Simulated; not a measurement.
# AlF₂ (sextet): wave-function methods side by side, cc-pVDZ

One table from this session's results is given with a row withheld; the runs are named, their logs left out.

Program: an electronic-structure code, Gaussian basis. Level of theory: cc-pVDZ, core rule «outside noble gas», up to 7 orbitals frozen. These are calculated values, not measurements.

The runs, in order: UHF; CCSD(T) on ROHF; CCSD(T) on UHF; BCCD(T) on ROHF; CISD.

43 further runs of the same task are left out: 16 for a known fault of the program, 17 that didn't finish, 10 set aside as unsound or not needed.

## What is computed

The geometry is a PBE0/def2-TZVP stationary point (not a proven minimum) of the parent state, kept for this charge and spin.

3 atoms, charge 0, spin multiplicity 6.

Atoms are counted from 1 here; the program's logs count them from 0.

Bond lengths: Al1–F2 1.811 Å, Al1–F3 1.811 Å. Angles: F2–Al1–F3 65.9°.

Geometry (Å):

```xyz
3
charge 0, multiplicity 6
Al    0.0000   -0.8889   -0.0005
F     0.0000    0.6318   -0.9848
F     0.0000    0.6307    0.9855
```

Set-up of the first run:

File in.yaml:

```yaml
crystal:
  periodic: [false, false, false]
  atoms:
    - {symbol: Al, position_ang: [0.000000, -0.888930, -0.000475]}
    - {symbol: F, position_ang: [0.000000, 0.631755, -0.984846]}
    - {symbol: F, position_ang: [0.000000, 0.630704, 0.985520]}
basis:
  gaussian: {orbitals: cc-pVDZ}
magnetization: {spin_polarized: true, initial_magnetization: 5}
hamiltonian: {xc: hf}
output: {orbitals: {seedname: orbitals}}
```

Launch:

```
dft run in.yaml --threads 1 --pin off --events-out ev --progress --plain --max-ram 2393MiB
```

Steps of the session up to this table: UHF; CCSD(T) on ROHF; CCSD(T) on UHF; BCCD(T) on ROHF; CISD.

One table of the session follows, with a row left open; its other results are not shown here.

| method | from RCCSD(T) (kcal/mol) |
| --- | --- |
| ROHF | +216.22 |
| UHF | +210.94 |
| RMP2 | ? |
| UMP2 | +20.73 |
| CISD | +15.84 |
| RCCSD | +2.97 |
| UCCSD | +2.89 |
| RCCSD(T) | 0 |
| UCCSD(T) | -0.02 |
| BCCD(T) | -0.05 |

**Question.** Estimate the row for RMP2.

**Answer.** from RCCSD(T) (kcal/mol): +20.74. In the column «from RCCSD(T) (kcal/mol)» it lies between UMP2 (+20.73) and UHF (+210.94).

The program flags RCCSD(T), UCCSD(T) as in doubt (see the logs), so the zero of the table is itself unsure.

Limits of these values: The program flags RCCSD(T), UCCSD(T) as in doubt, so the zero of the table is itself unsure. Restricted and unrestricted rows rest on different reference determinants; where their highest levels disagree by more than a few hundredths of an eV, they describe different states and don't form one ladder. Warnings in the runs' records: asymmetric forces.

Cost: 5 timed runs behind this (inputs of 3 atoms) took 2.2 to 55 s of wall time each (median 27 s), on one thread of Arm Neoverse V2. Of these: BCCD(T)/cc-pVDZ, 19 s; CCSD(T)/cc-pVDZ (2 runs), 27 to 37 s each. Each time covers all that its run computed. The hosts were shared, and the program was a development build.
